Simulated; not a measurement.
in.yaml

```yaml
crystal:
  periodic: [false, false, false]
  atoms:
    - {symbol: Ga, position_ang: [0.084376, 0.005225, 1.608198]}
    - {symbol: C, position_ang: [-0.080498, 0.013599, -0.219609]}
    - {symbol: O, position_ang: [-0.003878, -0.018825, -1.388589]}
basis:
  gaussian: {orbitals: cc-pVDZ}
magnetization: {spin_polarized: true, initial_magnetization: 3}
hamiltonian: {xc: {name: B3LYP}}
```

```sh
$ dft run in.yaml --threads 1 --pin off --events-out ev --progress --plain --max-ram 2393MiB
```

The program prints:

```
586 factors; integrals over basis functions are off by at most 1.3e-3 eV
mean field evaluation 1: about -55450.5864 eV, gradient 3.6e1 eV
mean field evaluation 2: about -55315.8631 eV, gradient 1.3e2 eV
mean field evaluation 4: about -55457.4368 eV, gradient 1.9e1 eV
mean field evaluation 8: about -55458.9461 eV, gradient 3.7e-1 eV
mean field evaluation 16: about -55458.9469 eV, gradient 1.5e-4 eV
mean field -55458.94688704 eV, -2038.0787066743 hartree, gradient 2.1e-5 eV, S^2 3.752679; 0 other end points of the search recorded, 0 dependent functions left out
reference -55458.94706735 eV, -2038.0787133007 hartree; 24, 21 occupied and 31, 34 virtual orbitals, 586 factors
Total energy: -55458.94706735 eV, -2038.0787133007 hartree
```

Ran on 1 thread of Arm Neoverse V2, shared host: 1.9 s wall, 0.13 GiB peak host memory.
